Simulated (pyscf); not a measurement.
**Four-centre exchange: HO–B(F)–F + BH₃ → HO–B(F)–F + BH₃**

Gas phase, singlet surface, charge 0. Bonds broken: O1–H5, B6–H7. Bonds formed: O1–H7, H5–B6. Optimised with ωB97X-D3(BJ)/def2-SVP in PySCF. Correlated levels are frozen-core, on RHF or UHF. ΔMP2 is the change of the MP2 total energy from the triple- to the quadruple-zeta basis.

Transition state (Å):

```xyz
9

O     -0.2658     0.3176    -0.2806
B     -0.0408     0.3970    -1.5850
F     -0.1338     1.5516    -2.2670
F      0.2986    -0.6720    -2.3253
H     -0.3488    -0.2237     1.0800
B     -0.6317     0.1685     2.4052
H     -0.5706     0.7007     1.1015
H     -0.4234    -0.8728     2.9645
H     -0.9847     1.1514     2.9969
```

One imaginary mode, 2063i cm⁻¹; descent along it reached the two sides named.

| bond | change | reactant side (Å) | saddle | product side |
|---|---|---|---|---|
| O1–H5 | breaks | 0.966 | 1.467 | 3.0 |
| B6–H7 | breaks | 1.204 | 1.409 | 2.499 |
| O1–H7 | forms | 3.0 | 1.466 | 0.968 |
| H5–B6 | forms | 2.581 | 1.411 | 1.209 |

Electronic energies relative to the separated reactants (eV):

```
level                             barrier  reaction energy  reverse barrier
--------------------------------  -------  ---------------  ---------------
ωB97X-D3(BJ)/def2-TZVP               3.25             0.00             3.25
PBE/def2-TZVP                        2.77             0.00             2.77
r²SCAN/def2-TZVP                     3.00             0.00             3.00
B3LYP-D3(BJ)/def2-TZVP               3.10             0.00             3.10
PBE0-D3(BJ)/def2-TZVP                3.04             0.00             3.04
M06-2X/def2-TZVP                     3.30             0.00             3.30
ωB97M-D3(BJ)/def2-TZVP               3.24             0.00             3.24
HF/def2-TZVP                         4.14             0.00             4.14
MP2/def2-QZVPP                       3.27             0.00             3.27
CCSD/def2-TZVPP                      3.53             0.00             3.53
CCSD(T)/def2-TZVPP                   3.40             0.00             3.40
CCSD(T)/def2-TZVPP + ΔMP2(QZVPP)     3.34             0.00             3.34
```

With CCSD(T)/def2-TZVPP + ΔMP2(QZVPP) energies and thermal terms (ideal gas, 1 atm, RRHO with modes under 100 cm⁻¹ raised to 100, one conformer, R ln 2 for chiral ones without a mode under 150 cm⁻¹), in eV:

| T (K) | ΔH‡ | ΔG‡ | ΔH | ΔG |
|---|---|---|---|---|
| 298 | 3.21 | 3.59 | 0.00 | 0.00 |
| 600 | 3.24 | 3.96 | 0.00 | 0.00 |
| 900 | 3.28 | 4.32 | 0.00 | 0.00 |
| 1200 | 3.33 | 4.65 | 0.00 | 0.00 |

The same reactants have a lower exit, to H₂B–O–B(F)–F + H₂ (barrier +0.56 eV at ωB97M-D3(BJ)/def2-TZVP, against +3.24 eV here). One saddle was located; it need not be the lowest between these sides. The CCSD(T) − MP2 part came from the unnamed code, without density fitting, on the same reference.
